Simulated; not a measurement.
# One shape, several levels: SiH2SO (SMILES O[Si]S)

We compute a comparison of 6 runs (HF/STO-3G, B3LYP/STO-3G, HSE06/STO-3G, SVWN5/STO-3G, UPBE0/STO-3G, UMP2/STO-3G) of SiH2SO. 

Program for the calculation: unnamed code.

75 further runs of the same task are left out: 3 that didn't finish, 72 set aside as unsound or not needed.

### 1 The system as given

SiH2SO: 5 atoms, total charge 0, spin state singlet. SMILES: `O[Si]S`. The S3–Si2 distance was set to 5.440 Å, away from the relaxed value. At this shape a bond of the SMILES string is far longer than usual.

Bond lengths: O1–Si2 1.646 Å, O1–H4 0.960 Å, S3–H5 1.346 Å. Angles: Si2–O1–H4 123.1°.

### 2 The energy at HF/STO-3G (run 1)

input.yaml reads:

```yaml
crystal:
  periodic: [false, false, false]
  atoms:
    - {symbol: O, position_ang: [-4.381485, -0.909853, -0.985507]}
    - {symbol: Si, position_ang: [-4.143585, 0.700347, -0.739207]}
    - {symbol: S, position_ang: [1.167700, 1.118600, 0.360300]}
    - {symbol: H, position_ang: [-3.676185, -1.559053, -0.926907]}
    - {symbol: H, position_ang: [1.523000, -0.176500, 0.270700]}
basis:
  gaussian:
    orbitals: STO-3G
hamiltonian:
  xc: hf
accuracy: high
```

The run is started by

```
$ dft run input.yaml --threads 1 --pin off --max-ram 2610MiB --events-out events.jsonl --progress --plain --runs-dir runs
```

Log:

```text
Warning: RAYON_NUM_THREADS=1 ignored (pool sized by the plan → 1); use --threads N
Functional definition: HF
  name "HF"
  exchange = exact_x
  correlation = 0
394 factors; integrals over basis functions are off by at most 3.2e-8 eV
mean field evaluation 1: about -20499.4482 eV, gradient 2.5e1 eV
mean field evaluation 2: about -20499.4852 eV, gradient 2.5e1 eV
mean field evaluation 4: about -20501.1611 eV, gradient 1.5e1 eV
mean field evaluation 8: about -20405.0898 eV, gradient 4.4e1 eV
mean field evaluation 16: about -20503.5362 eV, gradient 1.7e-6 eV
mean field evaluation 32: about -20503.5244 eV, gradient 1.8e-1 eV
mean field evaluation 64: about -20503.3720 eV, gradient 5.2e-1 eV
mean field -20503.53624052 eV, -753.4910590430 hartree, gradient 5.1e-8 eV, S^2 0.000000; 1 other end points of the search recorded, 0 dependent functions left out
reference -20503.53624052 eV, -753.4910590430 hartree; 20, 20 occupied and 5, 5 virtual orbitals, 394 factors
Total energy: -20503.53624052 eV, -753.4910590430 hartree
```

It took 0.16 s on 1 thread of Arm Neoverse V2, shared host.

### 3 A single-point energy at B3LYP/STO-3G (run 2)

in.yaml reads:

```yaml
crystal:
  periodic: [false, false, false]
  atoms:
    - {symbol: O, position_ang: [-4.381485, -0.909853, -0.985507]}
    - {symbol: Si, position_ang: [-4.143585, 0.700347, -0.739207]}
    - {symbol: S, position_ang: [1.167700, 1.118600, 0.360300]}
    - {symbol: H, position_ang: [-3.676185, -1.559053, -0.926907]}
    - {symbol: H, position_ang: [1.523000, -0.176500, 0.270700]}
basis:
  gaussian:
    orbitals: STO-3G
hamiltonian:
  xc: {name: B3LYP}
accuracy: high
```

The run is started by

```
$ dft run in.yaml --threads 1 --pin off --max-ram 2610MiB --events-out events.jsonl --progress --plain --runs-dir runs
```

Log:

```text
Warning: RAYON_NUM_THREADS=1 ignored (pool sized by the plan → 1); use --threads N
Functional definition: B3LYP
  name "B3LYP"
  parameter a0 = 0.2
  parameter ax = 0.72
  parameter ac = 0.81
  exchange = (1 - a0 - ax)*slater_x + ax*b88_x + a0*exact_x
  correlation = (1 - ac)*vwn_rpa_c + ac*lyp_c
394 factors; integrals over basis functions are off by at most 3.2e-8 eV
mean field evaluation 1: about -20540.0525 eV, gradient 2.4e1 eV
mean field evaluation 2: about -20439.7173 eV, gradient 5.3e1 eV
mean field evaluation 4: about -20542.0219 eV, gradient 8.8e0 eV
mean field evaluation 8: about -20542.0624 eV, gradient 8.7e0 eV
mean field evaluation 16: about -20546.4684 eV, gradient 3.2e-1 eV
mean field evaluation 32: about -20546.4656 eV, gradient 3.7e-1 eV
mean field evaluation 64: about -20546.3172 eV, gradient 2.1e0 eV
mean field -20546.46882320 eV, -755.0688023557 hartree, gradient 9.2e-8 eV, S^2 0.000000; 5 other end points of the search recorded, 0 dependent functions left out
reference -20546.46885943 eV, -755.0688036873 hartree; 20, 20 occupied and 5, 5 virtual orbitals, 394 factors
Total energy: -20546.46885943 eV, -755.0688036873 hartree
```

Wall time 2.7 s (1 thread of Arm Neoverse V2, shared host); peak memory 0.1 GiB.

Runs 3 to 5 aren't shown in full; the table further down has their settings and results.

### 4 A single-point energy at UMP2/STO-3G (run 6)

job.yaml reads:

```yaml
basis:
  gaussian: {orbitals: STO-3G}
crystal:
  periodic: [false, false, false]
  atoms:
    - {symbol: O, position_ang: [-4.381485, -0.909853, -0.985507]}
    - {symbol: Si, position_ang: [-4.143585, 0.700347, -0.739207]}
    - {symbol: S, position_ang: [1.167700, 1.118600, 0.360300]}
    - {symbol: H, position_ang: [-3.676185, -1.559053, -0.926907]}
    - {symbol: H, position_ang: [1.523000, -0.176500, 0.270700]}
magnetization: {spin_polarized: true, initial_magnetization: 0}
correlation: {method: mp2, frozen_orbitals: {H: 0, O: 1, S: 5, Si: 5}}
accuracy: high
```

The run is started by

```
$ dft run job.yaml --threads 1 --pin off --max-ram 2610MiB --events-out events.jsonl --progress --plain --runs-dir runs
```

Log (excerpt; [...] marks lines left out):

```text
Warning: RAYON_NUM_THREADS=1 ignored (pool sized by the plan → 1); use --threads N
Functional definition: HF
  name "HF"
[...]
394 factors; integrals over basis functions are off by at most 3.2e-8 eV
[...]
mean field -20508.08796058 eV, -753.6583316700 hartree, gradient 2.6e-8 eV, S^2 1.006206; 13 other end points of the search recorded, 0 dependent functions left out
11 core orbitals not correlated: weight in the atoms' cores, before any rotation towards them, 1.000 or more for the frozen orbitals, at most 0.000 for the correlated occupied ones
reference -20508.08796058 eV, -753.6583316700 hartree; 9, 9 occupied and 5, 5 virtual orbitals, 394 factors
second order -2.02898808 eV of doubles, -0.00000000 eV of singles
Total energy: -20510.11694866 eV, -753.7328956068 hartree
```

Run time: 0.84 s. Hardware: 1 thread of Arm Neoverse V2, shared host.

### 5 Overview of the runs

| run | level | frozen core orbitals | energy (Eh) | wall time |
| --- | --- | --- | --- | --- |
| 1 | HF/STO-3G | – | -753.491059 | 0.16 s |
| 2 | B3LYP/STO-3G | – | -755.068804 | 2.7 s |
| 3 | HSE06/STO-3G | – | -754.728547 | 4.8 s |
| 4 | SVWN5/STO-3G | – | -751.933374 | 2.2 s |
| 5 | UPBE0/STO-3G | – | -754.791171 | 12 s |
| 6 | UMP2/STO-3G | 11 | -753.732896 | 0.84 s |

### 6 Outcome

| quantity | value |
| --- | --- |
| run 6: total energy | -753.73290 Eh |
| run 6: correlation energy (11 core orbitals frozen) | -74.6 mEh |
| run 6: ⟨S²⟩ of the reference determinant | 1.006 |

What this shows: Totals of different functionals can't be ranked against each other. In runs 1, 2, 3, 4, 5, 6 the basis is minimal, so the values are rough. In runs 1, 2, 3, 4 a closed-shell determinant meets a far-stretched bond, which it describes badly. Spin contamination of the reference: run 6 ⟨S²⟩ = 1.01, run 5 ⟨S²⟩ = 0.94. Where it is this large, the reference is a mixture of spin states, and values that rest on it are in doubt. All runs together took 23 s, the longest 12 s.
